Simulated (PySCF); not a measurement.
# H2NO (SMILES N[O]): UCCSDT/STO-3G

What is the energy change on altering one bond length of H2NO at UCCSDT/STO-3G? Input form: a Python script.

The calculation is run with PySCF 2.14.0.

12 further runs of the same task are left out: 3 that didn't finish, 9 set aside as unsound or not needed.

## 1. Starting point

The species is H2NO (4 atoms), meant as a doublet with charge 0. As SMILES, `N[O]`. Geometry: relaxed at GFN2-xTB.

Bond lengths: N1–O2 1.277 Å, N1–H3 1.017 Å, N1–H4 1.017 Å. Angles: O2–N1–H3 118.4°, O2–N1–H4 118.4°, H3–N1–H4 119.4°.

## 2. The energy at UCCSDT/STO-3G

run.py

```python
# N[O]
from pyscf import gto, cc

system = gto.M(
    atom='''
N     -0.028554     0.077687    -0.203240
O      1.519963     0.675067     1.549197
H     -1.830030     0.737957    -0.094656
H      0.338620    -1.490710    -1.251301
''',
    verbose=3,
    unit='bohr',
    spin=1,
    basis='sto-3g',
    max_memory=1860,
)

hf = system.UHF()
hf.conv_tol = 1e-10
hf.kernel()
if not hf.converged:
    hf = hf.newton().run(hf.mo_coeff, hf.mo_occ)

mycc = cc.CCSDT(hf, frozen=2)
mycc.kernel()
e_final = mycc.e_tot
print('Final energy', e_final)
```

Launch:

```bash
$ OMP_NUM_THREADS=1 python run.py
```

Standard output:

```text
converged SCF energy = -128.674423771209  <S^2> = 0.75203001  2S+1 = 2.002029
_make_eris_incore_UCCSDT

WARN: A large `blksize_v_aaa` is being used, which may cause large memory consumption
      for storing contraction intermediates. If memory is sufficient, consider using
      `pyscf.cc.uccsdt_highm.UCCSDT` instead.

WARN: A large `blksize_v_aab` is being used, which may cause large memory consumption
      for storing contraction intermediates. If memory is sufficient, consider using
      `pyscf.cc.uccsdt_highm.UCCSDT` instead.

UCCSDT converged
E(UCCSDT) = -128.7633501236296   E_corr = -0.08892635242056511
E_corr(same-spin) = -0.012632326296044
E_corr(oppo-spin) = -0.0762940261245211
Final energy -128.76335012362955
```

It took 1.3 s on 1 thread of Arm Neoverse V1, shared host; peak memory 0.12 GiB.

## 3. The distorted shape at the same level

start.xyz

```xyz
4

N     -0.364841     1.534999     0.890722
O      0.454599     1.851119     1.818072
H     -1.318141     1.884399     0.948182
H      0.179190    -0.788850    -0.662160
```

job.py

```python
from pyscf import gto, cc

mol = gto.M(
    atom='start.xyz',
    verbose=4,
    spin=1,
    basis='sto-3g',
    max_memory=1860,
)

mf = mol.UHF()
mf.conv_tol = 1e-10
mf.kernel()
if not mf.converged:
    mf = mf.newton().run(mf.mo_coeff, mf.mo_occ)

mycc = cc.CCSDT(mf, frozen=2)
mycc.kernel()
energy = mycc.e_tot
print(f'total energy: {energy:.8f} hartree')
```

Launch:

```bash
$ OMP_NUM_THREADS=1 python job.py
```

Standard output:

```text
PySCF version 2.14.0

[INPUT] num. atoms = 4
[INPUT] num. electrons = 17
[INPUT] charge = 0
[INPUT] spin (= nelec alpha-beta = 2S) = 1
[INPUT] symmetry False subgroup None
[INPUT] Mole.unit = angstrom
[INPUT] Symbol           X                Y                Z      unit          X                Y                Z       unit  Magmom
[INPUT]  1 N     -0.364841000000   1.534999000000   0.890722000000 AA   -0.689449569012   2.900727711481   1.683220633125 Bohr   0.0
[INPUT]  2 O      0.454599000000   1.851119000000   1.818072000000 AA    0.859067606501   3.498107933979   3.435658154740 Bohr   0.0
[INPUT]  3 H     -1.318141000000   1.884399000000   0.948182000000 AA   -2.490925483560   3.560998019404   1.791804296242 Bohr   0.0
[INPUT]  4 H      0.179190000000  -0.788850000000  -0.662160000000 AA    0.338620024261  -1.490710453363  -1.251301050642 Bohr   0.0

[... 104 lines left out ...]
converged SCF energy = -128.514072146565  <S^2> = 0.75002734  2S+1 = 2.0000273
[... 17 lines left out ...]
WARN: A large `blksize_v_aaa` is being used, which may cause large memory consumption
[... 3 lines left out ...]
WARN: A large `blksize_v_aab` is being used, which may cause large memory consumption
[... 11 lines left out ...]
Init t2, MP2 energy = -0.13490114981435
[... 43 lines left out ...]
UCCSDT converged
[... 3 lines left out ...]
total energy: -128.67381951 hartree
```

Wall time 2.3 s (1 thread of Arm Neoverse V1, shared host); peak memory 0.12 GiB.

## 4. Outcome

Level: UCCSDT/STO-3G, 2 core orbitals frozen.

| quantity | value |
| --- | --- |
| first shape: total energy | -128.76335 Eh |
| first shape: dipole moment (Hartree–Fock density) | 1.82 D |
| first shape: HOMO energy (Hartree–Fock orbitals) (highest over α and β) | -8.36 eV |
| first shape: LUMO energy (Hartree–Fock orbitals) (lowest over α and β) | 10.19 eV |
| first shape: correlation energy (2 core orbitals frozen) | -88.9 mEh |
| first shape: ⟨S²⟩ of the reference determinant | 0.752 |
| first shape: T1 diagnostic | 0.022 |
| distorted shape: total energy | -128.67382 Eh |
| distorted shape: dipole moment (Hartree–Fock density) | 1.65 D |
| distorted shape: HOMO energy (Hartree–Fock orbitals) (highest over α and β) | -8.97 eV |
| distorted shape: LUMO energy (Hartree–Fock orbitals) (lowest over α and β) | 5.52 eV |
| distorted shape: correlation energy (2 core orbitals frozen) | -159.7 mEh |
| distorted shape: ⟨S²⟩ of the reference determinant | 0.750 |
| distorted shape: T1 diagnostic | 0.009 |
| energy change with the N1–H4 bond stretched from 1.017 to 2.847 Å | 2.436 eV |

**Reading.** With the N1–H4 bond stretched from 1.017 to 2.847 Å the energy rises by 2.44 eV (56 kcal/mol). The first shape isn't relaxed at this level, so the change isn't measured from a minimum. The minimal basis adds a large error of its own. Mulliken charges (first shape) of the mean-field density run from -0.31 on N1 to +0.19 on H3.
